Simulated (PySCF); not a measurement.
Molecule: Thiazole (SMILES c1cscn1).

Bonds (- single, = double, # triple, : aromatic): C1:C2 1.369 Å, C2:S3 1.716 Å, S3:C4 1.731 Å, C4:N5 1.297 Å, N5:C1 1.364 Å. C1 carries H6; C2 carries H7; C4 carries H8.

Spin–spin couplings on one PBE0-D3(BJ)/def2-SVP geometry, PySCF 2.14, gas phase, non-relativistic, equivalent pairs averaged; isotopes 13C, 1H, 33S, 15N; basis pcJ-1.

Question: How do the couplings (Hz) change with the functional? Times are CPU seconds on shared hosts with different chips, so compare them loosely.

Answer: 
```
functional  functions  1J(C4,H8)  1J(C2,H7)  1J(C1,H6)  1J(C1,C2)  1J(S3,C4)  1J(C2,S3)  1J(C1,N5)  core-s
       LDA        169      183.6      160.5      155.8       48.3      -28.6      -19.4        6.6     7.3
       PBE        169      211.9      185.7      182.6       59.5      -27.1      -18.1        4.9      12
       KT2        169      231.8      201.2      197.9       47.1      -25.4      -16.5        9.3      13
     B3LYP        169      227.5      201.6      197.6       69.0      -25.2      -17.0        1.6      38
      PBE0        169      216.7      191.7      188.3       67.0      -24.0      -16.4        1.8      15
     B97-2        169      208.2      183.7      180.5       65.7      -21.5      -13.7        1.5      14
 BHandHLYP        169      241.0      215.9      211.5       83.9      -20.5      -14.0       -4.5      16
 CAM-B3LYP        169      224.3      199.1      195.2       69.5      -24.5      -17.1        0.7      20
``` Left out for a near triplet instability: HF/pcJ-1.

Hardware for the timed runs behind this: one thread of Arm Neoverse V1 (where recorded). Some machines were shared with other jobs.
